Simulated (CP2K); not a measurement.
**AlNH3F (SMILES [NH2][AlH][F]) at PM3**

What is the vertical singlet–triplet gap of AlNH3F at PM3? 

Program for the calculation: CP2K 2026.2.

2 further runs of the same task are left out: 1 that didn't finish, 1 set aside as unsound or not needed.

## Step 1: Starting point

AlNH3F: 6 atoms, total charge 0, spin state singlet. SMILES: `[NH2][AlH][F]`. The shape comes from GFN2-xTB, which is rough for such elements, and wasn't checked as a minimum.

Bond lengths: N1–Al2 1.772 Å, Al2–F3 1.649 Å, N1–H4 1.010 Å, N1–H5 1.014 Å, Al2–H6 1.509 Å. Angles: N1–Al2–F3 122.0°, N1–Al2–H6 123.8°, F3–Al2–H6 114.3°, Al2–N1–H4 126.7°, Al2–N1–H5 124.9°, H4–N1–H5 108.4°.

## Step 2: Energy and forces at PM3

File job.inp:

```
&GLOBAL
  PROJECT_NAME job
  RUN_TYPE ENERGY_FORCE
  PRINT_LEVEL MEDIUM
&END GLOBAL

&FORCE_EVAL
  METHOD QS
  &DFT
    CHARGE 0
    MULTIPLICITY 1
    # Quickstep
    &QS
      METHOD PM3
      EPS_DEFAULT 1.0E-10
      &SE
        &COULOMB
          CUTOFF [angstrom] 50
          RC_RANGE [angstrom] 0
        &END COULOMB
        &EXCHANGE
          CUTOFF [angstrom] 50
          RC_RANGE [angstrom] 0
        &END EXCHANGE
      &END SE
    &END QS
    &POISSON
      PERIODIC NONE
      POISSON_SOLVER ANALYTIC
    &END POISSON
    &SCF
      SCF_GUESS ATOMIC
      EPS_SCF 1.0E-06
      MAX_SCF 100
      ADDED_MOS 2
      &DIAGONALIZATION
        ALGORITHM STANDARD
      &END DIAGONALIZATION
      &MIXING
        METHOD DIRECT_P_MIXING
        ALPHA 0.4
      &END MIXING
    &END SCF
    &PRINT
      &MOMENTS
        PERIODIC F
        REFERENCE COM
        MAX_MOMENT 1
      &END MOMENTS
      &MO ON
        ENERGIES T
        OCCUPATION_NUMBERS T
        NDIGITS 6
        &EACH
          QS_SCF 0
        &END EACH
        ADD_LAST NUMERIC
      &END MO
      &HIRSHFELD OFF
      &END HIRSHFELD
    &END PRINT
  &END DFT
  &SUBSYS
    # box in angstrom
    &CELL
      ABC [angstrom] 14.1 14.9 15
      PERIODIC NONE
    &END CELL
    &COORD
      N     -0.630330     0.268530    -0.692910
      Al     0.516380    -0.172550     0.584190
      F      1.110270    -1.703740     0.733100
      H     -1.035310     1.180580    -0.851620
      H     -0.993480    -0.369270    -1.392040
      H      1.032470     0.796450     1.619290
    &END COORD
    &TOPOLOGY
      &CENTER_COORDINATES
      &END CENTER_COORDINATES
    &END TOPOLOGY
  &END SUBSYS
  # extra output
  &PRINT
    &FORCES ON
    &END FORCES
  &END PRINT
&END FORCE_EVAL
```

Started as:

```sh
$ OMP_NUM_THREADS=1 cp2k.psmp -i job.inp > job.out 2>&1
```

Standard output:

```text
CP2K| version string:                                       CP2K version 2026.2
[...]
 GLOBAL| Method name                                                        CP2K
[...]
 GLOBAL| Run type                                                   ENERGY_FORCE
[...]
                             - Atoms:                                          6
[...]
                             - Spherical basis functions:                     15
[...]
 Number of electrons:                                                         18
[...]
     1 P_Mix/Diag. 0.40E+00    0.0     0.77542664       -22.7256104531 -2.27E+01
[...]
    17 DIIS/Diag.  0.28E-06    0.0     0.00000095       -25.7643872099 -1.15E-11
  *** SCF run converged in    17 steps ***
  Core-core repulsion energy [eV]:                            647.73993328925746
  Core Hamiltonian energy [eV]:                             -1173.41893939608394
  Two-electron integral energy [eV]:                         -350.81124818086005
  Electronic energy [eV]:                                   -1348.82456348651408
  Total energy [eV]:                                         -701.08463019725662
  Atomic reference energy [eV]:                               697.16004326809582
  Heat of formation [kcal/mol]:                               -90.50313177090290
[...]
 SE_DIPOLE| Moment [Debye]          2.11260584      -1.54321800       2.05961735
 SE_DIPOLE| Derivative [a.u.]       0.00000000       0.00000000       0.00000000
 ENERGY| Total FORCE_EVAL ( QS ) energy [hartree]            -25.764387209890430
 FORCES| Atomic forces [hartree/bohr]
 FORCES|   Atom     x               y               z               |f|
 FORCES|      1 -4.92179419E-03 -5.33521728E-04 -6.14934205E-03   7.89449879E-03
 FORCES|      2 -1.50902941E-02  6.57847965E-03 -1.64998910E-02   2.33075047E-02
 FORCES|      3  2.46119712E-03 -1.19603202E-02 -1.51295125E-03   1.23042989E-02
 FORCES|      4  7.86770460E-03 -1.27407510E-02  5.08433874E-03   1.58138551E-02
 FORCES|      5  7.68055028E-03  8.77140123E-03  1.27641703E-02   1.72873472E-02
 FORCES|      6  2.00263626E-03  9.88471202E-03  6.31367531E-03   1.18987638E-02
 FORCES| Sum    -4.16333634E-17  5.27355937E-16 -5.55111512E-17
 FORCES| Total atomic force                                       5.31901409E-16
[...]
```

Run time: 0.9 s. Hardware: 1 thread of Intel Xeon 6975P-C (Granite Rapids), shared host; peak memory 0.18 GiB.

## Step 3: The triplet

File calc.inp:

```
&global
  project calc
  run_type ENERGY_FORCE
  print_level MEDIUM
&end

&force_eval
  method QUICKSTEP
  &dft
    multiplicity 3
    spin_polarized T
    ! Quickstep
    &qs
      method PM3
      eps_default 1.0E-10
      &se
        &coulomb
          cutoff [angstrom] 50
          rc_range [angstrom] 0
        &end
        &exchange
          cutoff [angstrom] 50
          rc_range [angstrom] 0
        &end
      &end
    &end
    ! cluster boundary conditions
    &poisson
      periodic NONE
      poisson_solver ANALYTIC
    &end
    ! self-consistent field
    &scf
      scf_guess ATOMIC
      eps_scf 1.0E-06
      max_scf 30
      &ot
        minimizer DIIS
        preconditioner FULL_SINGLE_INVERSE
      &end
      &outer_scf
        eps_scf 1.0E-06
        max_scf 8
      &end
    &end
    ! extra output
    &print
      &moments
        periodic F
        reference COM
        max_moment 1
      &end
      &mo_cubes
        nlumo 3
        nhomo -1
        write_cube F
      &end
      &hirshfeld OFF
      &end
    &end
  &end
  &subsys
    &cell
      abc 14.1 14.9 15
      periodic NONE
    &end
    &coord
      N     -0.630330     0.268530    -0.692910
      Al     0.516380    -0.172550     0.584190
      F      1.110270    -1.703740     0.733100
      H     -1.035310     1.180580    -0.851620
      H     -0.993480    -0.369270    -1.392040
      H      1.032470     0.796450     1.619290
    &end
    &topology
      &center_coordinates
      &end
    &end
  &end
  ! extra output
  &print
    &forces ON
    &end
  &end
&end
```

Started as:

```sh
$ OMP_NUM_THREADS=1 cp2k.psmp -i calc.inp -o calc.out
```

Standard output:

```text
CP2K| version string:                                       CP2K version 2026.2
[...]
 GLOBAL| Method name                                                        CP2K
[...]
 GLOBAL| Run type                                                   ENERGY_FORCE
[...]
                             - Atoms:                                          6
[...]
                             - Spherical basis functions:                     15
[...]
 Number of electrons:                                                         10
[...]
     1 OT DIIS     0.80E-01    0.0     0.18060280       -23.5692169645 -2.36E+01
[...]
    12 OT DIIS     0.80E-01    0.0     0.00000087       -25.7003719586 -7.36E-10
  *** SCF run converged in    12 steps ***
  Core-core repulsion energy [eV]:                            647.73993328925746
  Core Hamiltonian energy [eV]:                             -1161.07528292077313
  Two-electron integral energy [eV]:                         -372.01467397819835
  Electronic energy [eV]:                                   -1347.08261990987216
  Total energy [eV]:                                         -699.34268662061481
  Atomic reference energy [eV]:                               697.16004326809582
  Heat of formation [kcal/mol]:                               -50.33295541861065
[...]
 SE_DIPOLE| Moment [Debye]          4.79896733      -2.75264397       4.98382602
 SE_DIPOLE| Derivative [a.u.]       0.00000000       0.00000000       0.00000000
 *** WARNING in qs_scf_post_se.F:140 :: Printing of MO cube files not ***
 *** implemented for Semi-Empirical method.                           ***
 ENERGY| Total FORCE_EVAL ( QS ) energy [hartree]            -25.700371958690294
 FORCES| Atomic forces [hartree/bohr]
 FORCES|   Atom     x               y               z               |f|
 FORCES|      1 -5.46758725E-02  1.96419714E-02 -6.10805815E-02   8.42976602E-02
 FORCES|      2  2.73606463E-02 -1.15503753E-02  2.99212771E-02   4.21580237E-02
 FORCES|      3  5.23463532E-03 -1.90692522E-02 -9.03861437E-04   1.97953215E-02
 FORCES|      4  8.96663425E-03 -1.42676189E-02  5.63490248E-03   1.77684441E-02
 FORCES|      5  8.70548222E-03  9.25871056E-03  1.44667455E-02   1.92560605E-02
 FORCES|      6  4.40847432E-03  1.59865645E-02  1.19615179E-02   2.04470732E-02
 FORCES| Sum     2.08166817E-16 -3.05311332E-16  5.55111512E-17
 FORCES| Total atomic force                                       3.73670873E-16
[...]
```

Wall time 1.6 s (1 thread of Intel Xeon 6975P-C (Granite Rapids), shared host); peak memory 0.18 GiB.

## Step 4: Outcome

At PM3:

| quantity | value |
| --- | --- |
| singlet: total energy | -25.76439 Eh |
| singlet: dipole moment | 3.33 D |
| singlet: HOMO energy | -10.20 eV |
| singlet: LUMO energy | -1.58 eV |
| singlet: HOMO–LUMO gap | 8.61 eV |
| singlet: heat of formation at this unrelaxed shape | -90.5 kcal/mol |
| singlet: largest force on an atom | 1.199 eV/Å |
| triplet: total energy | -25.70037 Eh |
| triplet: dipole moment | 7.45 D |
| triplet: heat of formation at this unrelaxed shape | -50.3 kcal/mol |
| triplet: largest force on an atom | 4.335 eV/Å |
| vertical energy of the triplet above the singlet | 1.742 eV |

What this shows: At this shape the triplet lies 1.74 eV (40 kcal/mol) above the singlet. The largest force (singlet) is 1.20 eV/Å: the shape isn't a stationary point for this species at this level.
